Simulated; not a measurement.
Geometry (Å), basis cc-pV(T+d)Z:
```xyz
5

C     -0.02414     1.12316     0.01877
S      0.01526    -0.70984    -0.01186
H     -1.05021     1.51794     0.00836
H      0.46074     1.53526     0.91535
H      0.49020     1.56534    -0.84650
```

Output of a run of the program:

```
Functional definition: HF
integrals: 0.03 GiB planned
257 factors; integrals over basis functions are off by at most 1.3e0 eV
293 factors; integrals over basis functions are off by at most 7.3e-1 eV
mean field: 0.16 GiB planned
mean field evaluation 1: about -11894.7569 eV, gradient 1.9e1 eV
mean field evaluation 2: about -11895.6965 eV, gradient 1.0e1 eV
mean field evaluation 4: about -11895.9353 eV, gradient 4.3e-1 eV
mean field evaluation 8: about -11895.9365 eV, gradient 1.2e-6 eV
mean field -11895.93650733 eV, -437.1676032891 hartree, gradient 1.2e-6 eV, S^2 0.000000; 0 other end points of the search recorded, 0 dependent functions left out
6 core orbitals not correlated
reference -11895.93650733 eV, -437.1676032891 hartree; 7, 7 occupied and 98, 98 virtual orbitals, 293 factors
second order -9.98031501 eV of doubles, -0.00000000 eV of singles
Total energy: -11905.91682235 eV, -437.5343731010 hartree
```

### Question
Write an input that produces this run.

### Answer
One answer among several that fit: 
```yaml
crystal:
  periodic: [false, false, false]
  atoms:
    - {symbol: C, position_ang: [-0.02414292, 1.12315603, 0.01877293]}
    - {symbol: S, position_ang: [0.01525850, -0.70984264, -0.01186463]}
    - {symbol: H, position_ang: [-1.05021111, 1.51794223, 0.00835545]}
    - {symbol: H, position_ang: [0.46073541, 1.53526110, 0.91534586]}
    - {symbol: H, position_ang: [0.49019726, 1.56534275, -0.84650488]}
basis:
  gaussian:
    orbitals: cc-pV_T+d_Z.json
    fitting: {mean_field: def2-universal-jkfit, correlation: cc-pVTZ-RIFIT.json}
total_charge: -1
magnetization: {spin_polarized: false}
correlation: {method: mp2, electrons: outside_noble_gas}
``` A basis named .json is the Basis Set Exchange file of that set.

Keys are those of the program.
